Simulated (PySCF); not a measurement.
The vertical singlet excitations below were computed for one of the candidates. Method: TDDFT B3LYP/def2-SVPD, vertical, gas phase, core orbitals frozen in the response in PySCF 2.14.0, density-fitted response routines. Geometries: PBE0-D3(BJ)/def2-SVP, one conformer each.

```json
{"state": "S1", "E (eV)": "6.13", "λ (nm)": "202.2", "f": "0.0039"}
{"state": "S2", "E (eV)": "6.65", "λ (nm)": "186.5", "f": "0.083"}
{"state": "S3", "E (eV)": "6.89", "λ (nm)": "179.8", "f": "0.0016"}
{"state": "S4", "E (eV)": "7.02", "λ (nm)": "176.7", "f": "0.026"}
{"state": "S5", "E (eV)": "7.46", "λ (nm)": "166.2", "f": "0.075"}
{"state": "S6", "E (eV)": "7.78", "λ (nm)": "159.3", "f": "0.012"}
{"state": "S7", "E (eV)": "8.20", "λ (nm)": "151.3", "f": "0.032"}
{"state": "S8", "E (eV)": "8.23", "λ (nm)": "150.7", "f": "0.0065"}
{"state": "S9", "E (eV)": "8.37", "λ (nm)": "148.2", "f": "0.024"}
{"state": "S10", "E (eV)": "8.47", "λ (nm)": "146.4", "f": "0.097"}
```

Triplets computed (Tamm–Dancoff): 4.60, 5.80, 6.39, 6.64 eV.

Question: Which structure fits? All have the formula C3H2ClF.
A. `C1=CC1(F)Cl`
B. `FC1=C(Cl)C1`
C. `F[C@@H]1C=C1Cl`
D. `ClC(F)=C=C`

Answer: C. Its S1, at 6.13 eV, is the highest among the candidates; the nearest of the others has S1 at 5.82 eV. S1 is HOMO-1→LUMO (81%), HOMO→LUMO (18%). Löwdin shares by element: HOMO carbon 60%, chlorine 28%; LUMO carbon 71% or more, chlorine 14%, hydrogen 8% or more. At the same level the other candidates give, for their lowest levels:
- `FC1(Cl)C=C1`: 5.62 eV (f 0.005); 6.35 eV (f 0.009); 7.09 eV (f 0.000); 7.45 eV (f 0.008); 7.47 eV (f 0.016); T1 4.76 eV; HOMO -8.06, LUMO -1.22 eV
- `C=C=C(F)Cl`: 4.34 eV (f 0.000); 6.50 eV (f 0.000); 6.59 eV (f 0.000); 6.67 eV (f 0.000); 6.74 eV (f 0.001); T1 3.96 eV; HOMO -7.25, LUMO -1.48 eV
- `FC1=C(Cl)C1`: 5.82 eV (f 0.000); 6.49 eV (f 0.001); 6.54 eV (f 0.102); 7.27 eV (f 0.001); 7.31 eV (f 0.029); T1 4.41 eV; HOMO -7.06, LUMO -0.13 eV

Run times: 4 timed runs behind this (TDDFT B3LYP/def2-SVPD; inputs of 7 atoms) needed 9.8 to 50 s of wall time each, on one thread (processor not recorded).
